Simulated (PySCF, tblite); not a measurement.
# C₃H₂FN: bond homolysis, part 3 of 3

tblite 0.8.0 and PySCF 2.14.0. Atoms count from 0. The steps go on from the part before.

### Step 27. Optimising the geometry with GFN2-xTB

This step treats C₃HFN radical, labelled `N#C/[C]=C/F` (the label fixes atoms and charge, not where charge and spin sit).

What the job is given:

```
{"job": {"kind": "relax", "xc": "GFN2-xTB", "basis": "xTB"}, "charge": 0, "multiplicity": 2}
N      2.549100    -0.353900    -0.043500
C      1.423200     0.030500    -0.032400
C      0.110300     0.484100     0.020500
C     -0.942500    -0.342300    -0.040100
F     -2.184200     0.070400     0.004800
H     -0.862300    -1.448500    -0.073100
```

Output:

```text
step      E/eV     max force
  0    -392.10703    3.647
  1    -392.08683    7.668
  2    -392.28148    1.441
  3    -392.29972    1.178
  4    -392.31589    0.459
  5    -392.32930    0.515
  6    -392.34065    0.434
  7    -392.35560    0.459
  8    -392.37015    0.496
  9    -392.39273    0.926
 10    -392.42012    1.302
 11    -392.45935    1.237
 12    -392.48965    0.516
 13    -392.50724    0.740
 14    -392.52395    0.323
 15    -392.53031    0.612
 16    -392.53724    0.167
 17    -392.54090    0.180
 18    -392.54343    0.119
 19    -392.54440    0.085
 20    -392.54469    0.077
 21    -392.54488    0.047
 22    -392.54496    0.035
 23    -392.54501    0.023
 24    -392.54502    0.019
 25    -392.54503    0.007
```

Hardware: 1 thread of Arm Neoverse V1, shared host.

Along the way: (the energy doesn't fall at every step)

```tsv
step	energy from step 0 (eV)	largest force (eV/Å)
0	0.0000	3.6468
1	0.0202	7.6679
2	-0.1744	1.4414
3	-0.1927	1.1783
4	-0.2089	0.4593
5	-0.2223	0.5154
6	-0.2336	0.4343
7	-0.2486	0.4590
8	-0.2631	0.4959
9	-0.2857	0.9265
10	-0.3131	1.3023
11	-0.3523	1.2368
12	-0.3826	0.5159
13	-0.4002	0.7400
14	-0.4169	0.3232
15	-0.4233	0.6125
16	-0.4302	0.1670
17	-0.4339	0.1802
18	-0.4364	0.1194
19	-0.4374	0.0852
20	-0.4377	0.0771
21	-0.4378	0.0467
22	-0.4379	0.0353
23	-0.4380	0.0232
24	-0.4380	0.0192
25	-0.4380	0.0072
```

Distances of close pairs at the start and the end, largest changes first:

```tsv
bond	before (Å)	after (Å)	change (Å)
C1–C2	1.390	1.320	-0.071
C2–C3	1.340	1.297	-0.043
C3–F4	1.309	1.340	+0.031
N0–C1	1.190	1.167	-0.022
C3–H5	1.110	1.088	-0.021
```

The end geometry stands in the next job.

### Step 28. Infrared spectrum with GFN2-xTB

What the job is given:

```
{"job": {"kind": "ir", "xc": "GFN2-xTB", "basis": "xTB"}, "charge": 0, "multiplicity": 2}
N      2.701072     0.229400    -0.018637
C      1.553172     0.016777    -0.023881
C      0.254136    -0.214961    -0.028345
C     -1.011011    -0.499592    -0.032709
F     -1.987075     0.416920     0.017196
H     -1.416686    -1.508277    -0.077459
```

Output:

```text
mode    cm-1     km/mol
  1      67.1      4.38
  2     181.3      0.74
  3     367.1     10.75
  4     474.3      6.22
  5     494.7      7.24
  6     711.9      3.70
  7     860.5     33.65
  8    1114.6    188.03
  9    1221.3     38.30
 10    1857.2     47.42
 11    2150.9     51.15
 12    2960.9      8.43
ZPE 74.538  H(298)-E 90.796  G(298)-E -0.858 kJ/mol  S 307.41 J/(mol K)
```

The strongest bands and the atoms that carry them (share of the mass-weighted mode):

```tsv
cm⁻¹	km/mol	atoms
367	10.8	C1 70 %, N0 19 %
495	7.2	C1 57 %, C2 32 %
860	33.6	C3 44 %, N0 20 %, F4 14 %, C1 11 %
1115	188.0	C3 38 %, F4 28 %, H5 20 %
1221	38.3	H5 70 %, C3 19 %
1857	47.4	C2 63 %, C3 29 %
2151	51.1	C1 62 %, N0 33 %
2961	8.4	H5 93 %
```

### Step 29. Geometry optimisation at PBE0-D3(BJ)/def2-SVP

This step treats C3HFN radical, labelled `N#C/[C]=C/F` (the label fixes atoms and charge, not where charge and spin sit).

The job, as its differences from that of step 28:

```diff
@@ -1,2 +1,2 @@
-{"job": {"kind": "ir", "xc": "GFN2-xTB", "basis": "xTB"}, "charge": 0, "multiplicity": 2}
+{"job": {"xc": "PBE0", "basis": "def2-SVP", "d3": "d3bj", "grid": 1, "kind": "geom"}, "charge": 0, "multiplicity": 2}
 N      2.701072     0.229400    -0.018637
```

Output:

```text
step   0  E = -268.88872979  max force = 0.029107
step   1  E = -268.88657865  max force = 0.013626
step   2  E = -268.88923469  max force = 0.009801
step   3  E = -268.88961224  max force = 0.011481
step   4  E = -268.88985484  max force = 0.001927
step   5  E = -268.88986464  max force = 0.000523
step   6  E = -268.88987990  max force = 0.000461
step   7  E = -268.88984121  max force = 0.012993
step   8  E = -268.88998884  max force = 0.001828
step   9  E = -268.89006926  max force = 0.003982
step  10  E = -268.88995969  max force = 0.008508
step  11  E = -268.89012271  max force = 0.000970
step  12  E = -268.89012884  max force = 0.000332
optimisation converged
```

It took 30 s on 1 thread of Arm Neoverse V1, shared host.

Step by step: (the energy doesn't fall at every step)

```tsv
step	energy from step 0 (eV)	largest force component (eV/Å)
0	0.0000	1.4967
1	0.0585	0.7007
2	-0.0137	0.5040
3	-0.0240	0.5904
4	-0.0306	0.0991
5	-0.0309	0.0269
6	-0.0313	0.0237
7	-0.0302	0.6681
8	-0.0343	0.0940
9	-0.0364	0.2048
10	-0.0335	0.4375
11	-0.0379	0.0499
12	-0.0381	0.0171
```

Close pairs (by a distance rule), those that changed most:

```tsv
bond	before (Å)	after (Å)	change (Å)
C1–C2	1.320	1.345	+0.025
C3–F4	1.340	1.320	-0.020
C2–C3	1.297	1.314	+0.017
N0–C1	1.167	1.178	+0.011
C3–H5	1.088	1.098	+0.010
```

The final coordinates are the input of the step that follows.

```tsv
at the end point	value
point group (found at 0.08 Å tolerance)	Cs
rotational constants (GHz, main isotopes)	75.152, 2.192, 2.130
dipole moment (D)	2.96
⟨S²⟩	0.788
```

### Step 30. Harmonic vibrations (C₃HFN radical, N#C/[C]=C/F): PBE0-D3(BJ)/def2-SVP

What the job is given:

```
{"job": {"xc": "PBE0", "basis": "def2-SVP", "d3": "d3bj", "grid": 2, "kind": "hessian"}, "charge": 0, "multiplicity": 2}
N      2.673928     0.324300     0.142477
C      1.513053     0.155095     0.034795
C      0.183112     0.019279    -0.110649
C     -1.003233    -0.544477    -0.066771
F     -2.108671     0.054971    -0.467051
H     -1.175742    -1.561354     0.310343
```

Output:

```text
coarse grid: 6032 points
cycle   1  E = -268.7835631770  dE =  7.534e-01  |g| = 3.831e-01  |ddm| = 2.227e+00
cycle   2  E = -268.5488950424  dE =  2.347e-01  |g| = 7.914e-01  |ddm| = 1.011e+00
cycle   3  E = -268.8456645172  dE = -2.968e-01  |g| = 1.380e-01  |ddm| = 7.231e-01
cycle   4  E = -268.8531992815  dE = -7.535e-03  |g| = 5.349e-02  |ddm| = 1.480e-01
cycle   5  E = -268.8546625980  dE = -1.463e-03  |g| = 1.378e-02  |ddm| = 5.162e-02
cycle   6  E = -268.8548467712  dE = -1.842e-04  |g| = 8.855e-03  |ddm| = 2.519e-02
cycle   7  E = -268.8549538306  dE = -1.071e-04  |g| = 4.574e-03  |ddm| = 1.819e-02
cycle   8  E = -268.8550055852  dE = -5.175e-05  |g| = 3.189e-03  |ddm| = 1.364e-02
cycle   9  E = -268.8550329751  dE = -2.739e-05  |g| = 1.318e-03  |ddm| = 1.056e-02
cycle  10  E = -268.8550454394  dE = -1.246e-05  |g| = 4.695e-04  |ddm| = 1.057e-02
cycle  11  E = -268.8550466519  dE = -1.213e-06  |g| = 2.053e-04  |ddm| = 3.316e-03
final grid: 61592 points
cycle  12  E = -268.8901456603  dE = -1.015e-05  |g| = 2.729e-03  |ddm| = 1.077e-02
cycle  13  E = -268.8901433743  dE =  2.286e-06  |g| = 3.816e-03  |ddm| = 6.320e-03
cycle  14  E = -268.8901486933  dE = -5.319e-06  |g| = 9.372e-04  |ddm| = 3.654e-03
cycle  15  E = -268.8901490814  dE = -3.880e-07  |g| = 3.551e-04  |ddm| = 9.358e-04
cycle  16  E = -268.8901491432  dE = -6.185e-08  |g| = 6.439e-05  |ddm| = 3.231e-04
cycle  17  E = -268.8901491597  dE = -1.646e-08  |g| = 4.090e-05  |ddm| = 2.373e-04
cycle  18  E = -268.8901491693  dE = -9.602e-09  |g| = 3.084e-05  |ddm| = 2.389e-04
cycle  19  E = -268.8901491723  dE = -3.031e-09  |g| = 1.523e-05  |ddm| = 1.486e-04
cycle  20  E = -268.8901491729  dE = -5.980e-10  |g| = 7.753e-06  |ddm| = 7.475e-05
cycle  21  E = -268.8901491730  dE = -7.378e-11  |g| = 3.156e-06  |ddm| = 1.936e-05
converged SCF energy = -268.8901491730

mode    cm-1
  1      79.7
  2     178.4
  3     432.4
  4     495.0
  5     552.2
  6     856.7
  7     903.2
  8    1232.9
  9    1336.7
 10    1867.9
 11    2145.8
 12    3172.7
ZPE 79.274  H(298)-E 94.986  G(298)-E 4.576 kJ/mol  S 303.23 J/(mol K)
```

It took 64 s on 1 thread of Arm Neoverse V1, shared host; peak memory 1.2 GiB.

Zero-point energy 79.27 kJ/mol (xTB gave 74.54).

### Step 31. Single point (C3HFN radical, N#C/[C]=C/F): M06-2X/def2-TZVP

Geometry: PBE0-D3(BJ)/def2-SVP.

What the job is given:

```
{"job": {"kind": "sp", "xc": "M06-2X", "basis": "def2-TZVP", "grid": 3}, "charge": 0, "multiplicity": 2}
N      2.673928     0.324300     0.142477
C      1.513053     0.155095     0.034795
C      0.183112     0.019279    -0.110649
C     -1.003233    -0.544477    -0.066771
F     -2.108671     0.054971    -0.467051
H     -1.175742    -1.561354     0.310343
```

Output:

```text
coarse grid: 28432 points
cycle   1  E = -269.3006908630  dE =  9.032e-01  |g| = 4.096e-01  |ddm| = 1.744e+00
cycle   2  E = -269.1843256937  dE =  1.164e-01  |g| = 6.789e-01  |ddm| = 1.000e+00
cycle   3  E = -269.3834845502  dE = -1.992e-01  |g| = 9.431e-02  |ddm| = 7.514e-01
cycle   4  E = -269.3863597341  dE = -2.875e-03  |g| = 5.596e-02  |ddm| = 1.278e-01
cycle   5  E = -269.3879186096  dE = -1.559e-03  |g| = 1.242e-02  |ddm| = 5.434e-02
cycle   6  E = -269.3881412640  dE = -2.227e-04  |g| = 6.514e-03  |ddm| = 2.868e-02
cycle   7  E = -269.3882341910  dE = -9.293e-05  |g| = 4.329e-03  |ddm| = 1.543e-02
cycle   8  E = -269.3882818031  dE = -4.761e-05  |g| = 2.122e-03  |ddm| = 1.190e-02
cycle   9  E = -269.3882990228  dE = -1.722e-05  |g| = 1.164e-03  |ddm| = 7.614e-03
cycle  10  E = -269.3883053531  dE = -6.330e-06  |g| = 5.557e-04  |ddm| = 5.511e-03
final grid: 80328 points
cycle  11  E = -269.3888893427  dE = -6.610e-06  |g| = 1.005e-03  |ddm| = 1.933e-02
cycle  12  E = -269.3888896090  dE = -2.663e-07  |g| = 1.078e-03  |ddm| = 1.945e-03
cycle  13  E = -269.3888900768  dE = -4.678e-07  |g| = 2.808e-04  |ddm| = 9.212e-04
cycle  14  E = -269.3888901741  dE = -9.730e-08  |g| = 2.510e-04  |ddm| = 5.979e-04
cycle  15  E = -269.3888902515  dE = -7.738e-08  |g| = 9.894e-05  |ddm| = 4.144e-04
cycle  16  E = -269.3888902937  dE = -4.213e-08  |g| = 6.961e-05  |ddm| = 4.050e-04
cycle  17  E = -269.3888903099  dE = -1.624e-08  |g| = 2.282e-05  |ddm| = 3.224e-04
cycle  18  E = -269.3888903117  dE = -1.836e-09  |g| = 1.378e-05  |ddm| = 1.029e-04
converged SCF energy = -269.3888903117
```

Wall time 19 s (1 thread of Arm Neoverse V1, shared host); peak memory 0.64 GiB.

### Step 32. Bond homolysis: M06-2X/def2-TZVP

This step combines the energies above: geometries from PBE0-D3(BJ)/def2-SVP, zero-point and thermal terms from PBE0-D3(BJ)/def2-SVP.

What the job is given:

```
{"job": {"kind": "bd", "cap": 8, "geom": {"xc": "PBE0", "basis": "def2-SVP", "d3": "d3bj", "grid": 1}, "hess": 1, "level": {"xc": "M06-2X", "basis": "def2-TZVP", "grid": 3}}, "charge": 0, "multiplicity": 1}
N      2.532863    -0.347801    -0.038176
C      1.433963     0.021860    -0.009413
C      0.092860     0.491705     0.017314
C     -0.940040    -0.356957    -0.019478
F     -2.180999     0.074229    -0.006566
H     -0.084609     1.569945     0.063040
H     -0.851285    -1.446750    -0.064367
```

Output (the driver's rows laid out field by field):

```text
homolysis bond by bond, M06-2X/def2-TZVP // PBE0-D3(BJ)/def2-SVP

row 1
  atoms                   3 6
  elements                C H
  length                  1.0943
  fragments               formula C3HFN, charge 0, multiplicity 2, smiles N#C/C=[C]/F, kept yes, pieces 1, point_group Cs, largest_spin C 0.976; formula H, charge 0, multiplicity 2, smiles [H], kept yes, pieces 1
  electronic              498.65
  zero_kelvin             464.54
  enthalpy                470.71
  free_energy             435.19

row 2
  atoms                   3 4
  elements                C F
  length                  1.3138
  fragments               formula C3H2N, charge 0, multiplicity 2, smiles [CH]=CC#N, kept yes, pieces 1, point_group Cs, largest_spin C 1.099; formula F, charge 0, multiplicity 2, smiles [F], kept yes, pieces 1
  electronic              537.99
  zero_kelvin             520.71
  enthalpy                525.2
  free_energy             481.96

row 3
  atoms                   1 2
  elements                C C
  length                  1.4213
  fragments               formula CN, charge 0, multiplicity 2, smiles [C]#N, kept yes, pieces 1, point_group Cinfv, largest_spin C 1.005; formula C2H2F, charge 0, multiplicity 2, smiles [CH]=CF, kept yes, pieces 1, point_group Cs, largest_spin C 1.074
  electronic              594.76
  zero_kelvin             573.58
  enthalpy                578.57
  free_energy             528.91

row 4
  atoms                   2 5
  elements                C H
  length                  1.0937
  fragments               formula C3HFN, charge 0, multiplicity 2, smiles N#C/[C]=C/F, kept yes, pieces 1, point_group Cs, largest_spin C 0.842; formula H, charge 0, multiplicity 2, smiles [H], kept yes, pieces 1
  electronic              487.58
  zero_kelvin             451.87
  enthalpy                458.67
  free_energy             421.61
```

Run time: 6.2 min. Hardware: 1 thread of Arm Neoverse V1, shared host; peak memory 0.64 GiB.

Some single points behind these values are not shown above.

Dissociation energies (kJ/mol, gas phase, 298 K for the thermal columns):

```tsv
bond	fragments	electronic	enthalpy	free energy
C3–H6	N#C/C=[C]/F + [H]	498.6	470.7	435.2
C3–F4	[CH]=CC#N + [F]	538.0	525.2	482.0
C1–C2	[C]#N + [CH]=CF	594.8	578.6	528.9
C2–H5	N#C/[C]=C/F + [H]	487.6	458.7	421.6
```

### Step 33. Results

This closing draws on all 3 parts.

| quantity | value |
| --- | --- |
| strongest single infrared mode (GFN2-xTB) | 1673 cm⁻¹, 184 km/mol |
| zero-point energy (GFN2-xTB) | 26.2 kcal/mol |
| point group | Cs |
| rotational constants (main isotopes) | 48.60, 2.33, 2.22 GHz |
| surface potential, least and greatest | -1.63 V and 1.85 V |
| bond enthalpy (ΔH), C3–H6 (M06-2X/def2-TZVP) | 470.7 kJ/mol |
| bond enthalpy (ΔH), C3–F4 (M06-2X/def2-TZVP) | 525.2 kJ/mol |
| bond enthalpy (ΔH), C1–C2 (M06-2X/def2-TZVP) | 578.6 kJ/mol |
| bond enthalpy (ΔH), C2–H5 (M06-2X/def2-TZVP) | 458.7 kJ/mol |

What this shows: All 15 modes are real, so the xTB geometry is a minimum. The strongest single mode, at 1673 cm⁻¹, moves mainly C3 and C2. GFN2-xTB is a fitted tight-binding method: band positions and strengths are rough. Its intensities can rank the bands wrongly. Relaxing lowered the energy by 0.035 eV in 4 steps; the close pair that moved most is C3–F4, from 1.330 to 1.314 Å (PBE0/def2-SVP). By nearest atom (M06-2X/def2-TZVP), the HOMO sits on C2, C3 about 26 % each; N0 25 % and the LUMO on C3 34 %; C2 19 %. At M06-2X/def2-TZVP the bond enthalpy (ΔH) runs from 458.7 kJ/mol (C2–H5) to 578.6 kJ/mol (C1–C2).
